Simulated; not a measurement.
**Molecular dynamics of C₂H₇Al**

The input (input.yaml):

```yaml
crystal:
  periodic: [false, false, false]
  atoms:
    - { symbol: Al, position_ang: [-0.391787, 0.020505, 0.965214] }
    - { symbol: H, position_ang: [1.018964, 0.176173, 1.704695] }
    - { symbol: C, position_ang: [1.71918, 0.076218, 0.07511] }
    - { symbol: H, position_ang: [1.69175, -0.904441, -0.436998] }
    - { symbol: H, position_ang: [1.610342, 0.901295, -0.651849] }
    - { symbol: H, position_ang: [2.674444, 0.176998, 0.611275] }
    - { symbol: C, position_ang: [-1.253345, -0.098025, -0.826803] }
    - { symbol: H, position_ang: [-1.921233, -0.975828, -0.868671] }
    - { symbol: H, position_ang: [-1.891412, 0.789394, -0.98453] }
    - { symbol: H, position_ang: [-0.520201, -0.162389, -1.647544] }
basis:
  gaussian: { orbitals: "6-31G*" }
hamiltonian:
  xc: pbe
  dispersion: d4
md:
  timestep: 0.5
  n_steps: 200
  ensemble: nve
  temperature: 300.0
  initial_velocities: maxwell_boltzmann
  seed: 11016
```

Run as:

```bash
$ dft run input.yaml --threads 1 --pin off --max-ram 2048MiB --backend cpu --events-out ev --progress --plain --runs-dir out
```

It starts at the highest image of a converged band. Of that band: Neighbouring images differ by up to 2.8 eV, so the band resolves the path poorly. A vibrational analysis at the climbing image gives 2 clearly imaginary modes (1117i, 105i cm⁻¹): a point of higher order, so a lower path passes nearby.

Output, in part (step lines, the closing report, with atoms numbered from 0):

```
md step     0: t =     0.00 fs  T =   300.0 K  F+E_penalty+E_count = -8774.78120633 eV  E_kin = 0.310224 eV  conserved = -8774.47098233 eV  (29 SCF iters)
md step     1: t =     0.50 fs  T =   291.5 K  F+E_penalty+E_count = -8774.77224120 eV  E_kin = 0.301449 eV  conserved = -8774.47079249 eV  (30 SCF iters)
md step     2: t =     1.00 fs  T =   267.9 K  F+E_penalty+E_count = -8774.74744051 eV  E_kin = 0.277069 eV  conserved = -8774.47037119 eV  (30 SCF iters)
md step     3: t =     1.50 fs  T =   235.4 K  F+E_penalty+E_count = -8774.71326866 eV  E_kin = 0.243422 eV  conserved = -8774.46984630 eV  (30 SCF iters)
md step     4: t =     2.00 fs  T =   201.6 K  F+E_penalty+E_count = -8774.67785869 eV  E_kin = 0.208485 eV  conserved = -8774.46937350 eV  (30 SCF iters)
md step     5: t =     2.50 fs  T =   173.6 K  F+E_penalty+E_count = -8774.64857608 eV  E_kin = 0.179489 eV  conserved = -8774.46908722 eV  (30 SCF iters)
md step     6: t =     3.00 fs  T =   155.6 K  F+E_penalty+E_count = -8774.62992684 eV  E_kin = 0.160878 eV  conserved = -8774.46904905 eV  (30 SCF iters)
md step     7: t =     3.50 fs  T =   148.3 K  F+E_penalty+E_count = -8774.62257580 eV  E_kin = 0.153347 eV  conserved = -8774.46922875 eV  (29 SCF iters)
[... lines left out ...]
Total energy: -8776.44410874 eV, -322.5283721086 hartree
Atom 0 at    -0.079345     0.004611     0.638345 Å, force    -3.807883    -0.376820     0.160280 eV/Å
Atom 1 at    -1.055230    -0.164024     2.037808 Å, force     1.468611     0.092998     0.004591 eV/Å
Atom 2 at     1.830982     0.083943     0.344324 Å, force    -0.759313     0.337879     0.010149 eV/Å
Atom 3 at     2.218239    -0.915641     0.432787 Å, force     0.451120    -0.919963     0.128940 eV/Å
Atom 4 at     2.274281     0.556812    -0.544685 Å, force    -0.099649     0.270617     0.284167 eV/Å
Atom 5 at     1.998678     0.576122     1.309568 Å, force     0.992207     0.453011     0.037620 eV/Å
Atom 6 at    -1.785666    -0.053945    -0.573645 Å, force     0.909852     0.518454    -2.250548 eV/Å
Atom 7 at    -2.382649    -1.017161    -0.656292 Å, force     0.479564     0.751004     0.639267 eV/Å
Atom 8 at    -2.512987     0.832254    -0.757369 Å, force     0.972823    -1.081558     0.827834 eV/Å
Atom 9 at    -1.230174    -0.059018    -1.570420 Å, force    -0.607332    -0.045622     0.157700 eV/Å
Dipole moment:     0.438035     0.036423    -0.161040 e Å
```

The steps, from the saved trajectory:

```json
{"time (fs)": "0.0", "T (K)": "300", "potential energy less start (eV)": "0.000", "conserved less start (meV/atom)": "0.00"}
{"time (fs)": "3.0", "T (K)": "156", "potential energy less start (eV)": "0.151", "conserved less start (meV/atom)": "0.19"}
{"time (fs)": "6.0", "T (K)": "148", "potential energy less start (eV)": "0.158", "conserved less start (meV/atom)": "0.08"}
{"time (fs)": "9.0", "T (K)": "122", "potential energy less start (eV)": "0.185", "conserved less start (meV/atom)": "0.18"}
{"time (fs)": "12.0", "T (K)": "207", "potential energy less start (eV)": "0.097", "conserved less start (meV/atom)": "0.09"}
{"time (fs)": "15.0", "T (K)": "262", "potential energy less start (eV)": "0.041", "conserved less start (meV/atom)": "0.16"}
{"time (fs)": "18.0", "T (K)": "503", "potential energy less start (eV)": "-0.208", "conserved less start (meV/atom)": "0.15"}
{"time (fs)": "21.0", "T (K)": "977", "potential energy less start (eV)": "-0.699", "conserved less start (meV/atom)": "0.12"}
{"time (fs)": "24.0", "T (K)": "1607", "potential energy less start (eV)": "-1.351", "conserved less start (meV/atom)": "0.06"}
{"time (fs)": "27.0", "T (K)": "2066", "potential energy less start (eV)": "-1.827", "conserved less start (meV/atom)": "-0.05"}
{"time (fs)": "30.0", "T (K)": "2067", "potential energy less start (eV)": "-1.827", "conserved less start (meV/atom)": "0.02"}
{"time (fs)": "33.0", "T (K)": "1867", "potential energy less start (eV)": "-1.620", "conserved less start (meV/atom)": "-0.02"}
{"time (fs)": "36.0", "T (K)": "1529", "potential energy less start (eV)": "-1.270", "conserved less start (meV/atom)": "0.13"}
{"time (fs)": "39.0", "T (K)": "1385", "potential energy less start (eV)": "-1.121", "conserved less start (meV/atom)": "0.03"}
{"time (fs)": "42.0", "T (K)": "1220", "potential energy less start (eV)": "-0.951", "conserved less start (meV/atom)": "0.09"}
{"time (fs)": "45.0", "T (K)": "1018", "potential energy less start (eV)": "-0.742", "conserved less start (meV/atom)": "-0.03"}
{"time (fs)": "48.0", "T (K)": "748", "potential energy less start (eV)": "-0.461", "conserved less start (meV/atom)": "0.27"}
{"time (fs)": "51.0", "T (K)": "1326", "potential energy less start (eV)": "-1.061", "conserved less start (meV/atom)": "-0.06"}
{"time (fs)": "54.0", "T (K)": "1661", "potential energy less start (eV)": "-1.408", "conserved less start (meV/atom)": "-0.04"}
{"time (fs)": "57.0", "T (K)": "1522", "potential energy less start (eV)": "-1.264", "conserved less start (meV/atom)": "0.02"}
{"time (fs)": "60.0", "T (K)": "1226", "potential energy less start (eV)": "-0.957", "conserved less start (meV/atom)": "0.13"}
{"time (fs)": "63.0", "T (K)": "1262", "potential energy less start (eV)": "-0.994", "conserved less start (meV/atom)": "0.12"}
{"time (fs)": "66.0", "T (K)": "1637", "potential energy less start (eV)": "-1.383", "conserved less start (meV/atom)": "0.04"}
{"time (fs)": "69.0", "T (K)": "1924", "potential energy less start (eV)": "-1.680", "conserved less start (meV/atom)": "-0.09"}
{"time (fs)": "72.0", "T (K)": "1734", "potential energy less start (eV)": "-1.481", "conserved less start (meV/atom)": "0.15"}
{"time (fs)": "75.0", "T (K)": "1844", "potential energy less start (eV)": "-1.597", "conserved less start (meV/atom)": "0.00"}
{"time (fs)": "78.0", "T (K)": "1896", "potential energy less start (eV)": "-1.651", "conserved less start (meV/atom)": "-0.03"}
{"time (fs)": "81.0", "T (K)": "1638", "potential energy less start (eV)": "-1.383", "conserved less start (meV/atom)": "0.06"}
{"time (fs)": "84.0", "T (K)": "1351", "potential energy less start (eV)": "-1.086", "conserved less start (meV/atom)": "0.04"}
{"time (fs)": "87.0", "T (K)": "1101", "potential energy less start (eV)": "-0.827", "conserved less start (meV/atom)": "0.14"}
{"time (fs)": "90.0", "T (K)": "1056", "potential energy less start (eV)": "-0.782", "conserved less start (meV/atom)": "-0.02"}
{"time (fs)": "93.0", "T (K)": "895", "potential energy less start (eV)": "-0.613", "conserved less start (meV/atom)": "0.21"}
{"time (fs)": "96.0", "T (K)": "1215", "potential energy less start (eV)": "-0.945", "conserved less start (meV/atom)": "0.08"}
{"time (fs)": "99.0", "T (K)": "1721", "potential energy less start (eV)": "-1.469", "conserved less start (meV/atom)": "0.07"}
```

The run went to its last step. The conserved energy stayed within 0.29 meV per atom of its start (net change 0.02 meV per atom), so the integration is sound. The kinetic energy rose, since the run started high on the potential surface and went downhill. A run of 0.1 ps of so small a system gives no equilibrium averages. The orbitals stay closed-shell, which can raise the energy where a bond breaks towards radicals; this wasn't checked here.

Between its relaxed ends the band would form H2–C3 and break Al1–H2, Al1–C3. These pairs go: H2–C3 1.78 → 3.36 Å, Al1–H2 1.60 → 1.71 Å, Al1–C3 2.29 → 1.93 Å. In the last frame they stand as before the step (other bonds may differ from the relaxed reactants and products). It ends as one piece, C2H7Al. Pairs count as bonded within 1.25 times the sum of covalent radii (0.12 Å more for H–H).

Last frame:

```xyz
10
Properties=species:S:1:pos:R:3
Al -0.079 0.005 0.638
H -1.055 -0.164 2.038
C 1.831 0.084 0.344
H 2.218 -0.916 0.433
H 2.274 0.557 -0.545
H 1.999 0.576 1.310
C -1.786 -0.054 -0.574
H -2.383 -1.017 -0.656
H -2.513 0.832 -0.757
H -1.230 -0.059 -1.570
```

Run time: 6.3 min on 1 thread of Arm Neoverse V1 (shared host), peak memory 0.11 GiB.
